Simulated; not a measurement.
**Molecular dynamics of BFH5N**

Input:

```yaml
crystal:
  periodic: [false, false, false]
  atoms:
    - { symbol: B, position_ang: [-0.030646, 0.13209, 0.269069] }
    - { symbol: "N", position_ang: [0.040041, 0.248353, 1.822128] }
    - { symbol: H, position_ang: [-0.819798, 0.012122, 2.309022] }
    - { symbol: H, position_ang: [0.862085, -0.10554, 2.299555] }
    - { symbol: H, position_ang: [1.058034, 0.005453, -0.252563] }
    - { symbol: F, position_ang: [-1.08543, -0.574927, -0.210462] }
    - { symbol: H, position_ang: [-0.325002, 1.499772, 0.053566] }
    - { symbol: H, position_ang: [-0.151683, 1.338176, 1.045084] }
basis:
  gaussian: { orbitals: def2-SVP }
hamiltonian:
  xc: pbe0
  dispersion: d4
md:
  timestep: 0.5
  n_steps: 200
  ensemble: nve
  temperature: 100.0
  initial_velocities: maxwell_boltzmann
  seed: 4372
```

Command:

```bash
$ dft run input.yaml --threads 2 --pin off --max-ram 3072MiB --backend cpu --events-out ev --progress --plain --runs-dir out
```

It starts at the highest image of a converged band. Of that band: Neighbouring images differ by up to 1.4 eV, so the band resolves the path poorly. A vibrational analysis at the climbing image gives one clearly imaginary mode, 1359i cm⁻¹: a first-order saddle point.

Output, in part (step lines, the closing report, with atoms numbered from 0):

```
md step     0: t =     0.00 fs  T =   100.0 K  F+E_penalty+E_count = -4955.80599750 eV  E_kin = 0.077556 eV  conserved = -4955.72844150 eV  (22 SCF iters)
md step     1: t =     0.50 fs  T =    98.4 K  F+E_penalty+E_count = -4955.80475945 eV  E_kin = 0.076333 eV  conserved = -4955.72842671 eV  (23 SCF iters)
md step     2: t =     1.00 fs  T =    94.1 K  F+E_penalty+E_count = -4955.80134652 eV  E_kin = 0.072958 eV  conserved = -4955.72838812 eV  (23 SCF iters)
md step     3: t =     1.50 fs  T =    87.7 K  F+E_penalty+E_count = -4955.79635661 eV  E_kin = 0.068020 eV  conserved = -4955.72833655 eV  (24 SCF iters)
md step     4: t =     2.00 fs  T =    80.3 K  F+E_penalty+E_count = -4955.79059295 eV  E_kin = 0.062308 eV  conserved = -4955.72828493 eV  (24 SCF iters)
md step     5: t =     2.50 fs  T =    73.0 K  F+E_penalty+E_count = -4955.78486438 eV  E_kin = 0.056621 eV  conserved = -4955.72824325 eV  (24 SCF iters)
md step     6: t =     3.00 fs  T =    66.5 K  F+E_penalty+E_count = -4955.77982402 eV  E_kin = 0.051607 eV  conserved = -4955.72821669 eV  (24 SCF iters)
md step     7: t =     3.50 fs  T =    61.5 K  F+E_penalty+E_count = -4955.77588947 eV  E_kin = 0.047685 eV  conserved = -4955.72820406 eV  (24 SCF iters)
[... lines left out ...]
Total energy: -4957.18547492 eV, -182.1732061022 hartree
Atom 0 at     0.186533    -0.563423     0.622824 Å, force    -1.601519     1.578189     1.405855 eV/Å
Atom 1 at     0.158210    -0.400054     2.057995 Å, force     0.131422    -0.725758    -1.186308 eV/Å
Atom 2 at    -0.653735    -0.418425     2.659482 Å, force    -0.500529     0.234339    -0.394405 eV/Å
Atom 3 at     0.963291    -0.556245     2.652383 Å, force     0.310123    -0.047117    -0.430998 eV/Å
Atom 4 at     1.247190    -0.692406     0.081066 Å, force     0.014955    -0.273449    -0.317018 eV/Å
Atom 5 at    -0.974101    -0.297802    -0.086728 Å, force     1.645538    -0.766197     0.922902 eV/Å
Atom 6 at    -3.598901     7.819524    -4.296659 Å, force     0.112768     0.013530    -0.431868 eV/Å
Atom 7 at    -3.403620     7.843380    -5.045008 Å, force    -0.112759    -0.013536     0.431841 eV/Å
Dipole moment:     0.171310    -0.124126     0.508872 e Å
```

The steps, from the saved trajectory:

```csv
time (fs),T (K),potential energy less start (eV),conserved less start (meV/atom)
0.0,100,0.000,0.00
3.0,67,0.026,0.03
6.0,65,0.028,0.04
9.0,184,-0.065,0.04
12.0,481,-0.295,0.05
15.0,943,-0.654,0.00
18.0,1393,-1.003,-0.04
21.0,1655,-1.206,-0.02
24.0,1785,-1.307,0.01
27.0,1927,-1.417,-0.02
30.0,1991,-1.466,-0.01
33.0,2015,-1.485,-0.01
36.0,1991,-1.467,0.00
39.0,1921,-1.412,0.00
42.0,1817,-1.332,0.01
45.0,1775,-1.299,0.00
48.0,1758,-1.286,0.00
51.0,1746,-1.277,-0.01
54.0,1706,-1.245,0.03
57.0,1789,-1.309,0.02
60.0,1974,-1.454,-0.03
63.0,2037,-1.502,-0.03
66.0,1942,-1.429,-0.01
69.0,1818,-1.332,0.03
72.0,1837,-1.347,0.01
75.0,1918,-1.410,-0.03
78.0,1882,-1.382,-0.03
81.0,1769,-1.294,0.04
84.0,1810,-1.326,-0.01
87.0,1843,-1.352,-0.01
90.0,1822,-1.336,0.00
93.0,1819,-1.333,0.01
96.0,1879,-1.380,0.00
99.0,1893,-1.391,-0.01
```

All steps were run. The conserved energy stayed within 0.051 meV per atom of its start (net change 0.0076 meV per atom), so the integration is sound. The kinetic energy rose, since the run started high on the potential surface and went downhill. It ends in pieces (BFH3N + H2), so much of that is their flight and rotation, not heat. A run of 0.1 ps of so small a system gives no equilibrium averages. The orbitals stay closed-shell, which can raise the energy where a bond breaks towards radicals; this wasn't checked here.

Between its relaxed ends the band would form B1–H7, N2–H8 and break H7–H8. These pairs go: B1–H7 1.42 → 10.43 Å, N2–H8 1.35 → 11.45 Å, H7–H8 1.02 → 0.77 Å. In the last frame they stand as before the step (other bonds may differ from the relaxed reactants and products). It ends as BFH3N + H2. Pairs count as bonded within 1.25 times the sum of covalent radii (0.12 Å more for H–H).

Last frame:

```xyz
8
Properties=species:S:1:pos:R:3
B 0.186 -0.563 0.623
N 0.158 -0.400 2.058
H -0.654 -0.418 2.659
H 0.963 -0.556 2.652
H 1.247 -0.692 0.081
F -0.974 -0.298 -0.087
H -3.599 7.819 -4.297
H -3.404 7.843 -5.045
```

Time of the run: 2.5 min on 2 threads of Arm Neoverse V1, with other jobs on the host, peak memory 0.12 GiB.
